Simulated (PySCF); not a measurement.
Isomers of C4H7F, mass 74.053 u with the commonest isotopes. Level of theory: PBE0-D3(BJ)/def2-SVP geometry optimisation, gas phase in PySCF. One conformer each, none proved a minimum here; rigid rotors.

Task: Order these by rotational constant B, smallest first.
A. `[F:1][CH2:2][CH:3]1[CH2:4][CH2:5]1` with F1–C2–C3–C4 -150°
B. `CC(C)=CF`
C. `C/C=C(\C)F`

Result: A (3188 MHz), C (3608 MHz), B (3724 MHz).

Task: Order these by rotational constant A, smallest first.
A. `C/C=C(\C)F`
B. `[F:1][CH2:2][CH:3]1[CH2:4][CH2:5]1` with F1–C2–C3–C4 -150°
C. `CC(C)=CF`

Result: C (8450 MHz), A (8685 MHz), B (12857 MHz).

| SMILES | point group | Ia (u·Å²) | Ib (u·Å²) | Ic (u·Å²) | κ | μa (D) | μb (D) | μc (D) |
| --- | --- | --- | --- | --- | --- | --- | --- | --- |
| FCC1CC1 | C1 | 39.31 | 158.51 | 176.16 | -0.94 | 1.49 | 0.95 | 0.13 |
| CC(C)=CF | Cs | 59.81 | 135.73 | 189.22 | -0.64 | 1.49 | 0.37 | 0.00 |
| C/C=C(\C)F | Cs | 58.19 | 140.05 | 191.93 | -0.68 | 1.10 | 1.23 | 0.00 |

Timing: 3 timed runs behind this (PBE0-D3(BJ)/def2-SVP geometry optimisation; inputs of 12 atoms) took 18 to 59 s of wall time each, on one thread of Arm Neoverse N1 or Arm Neoverse V1 (where recorded). Some hosts were shared, so the times are rough.
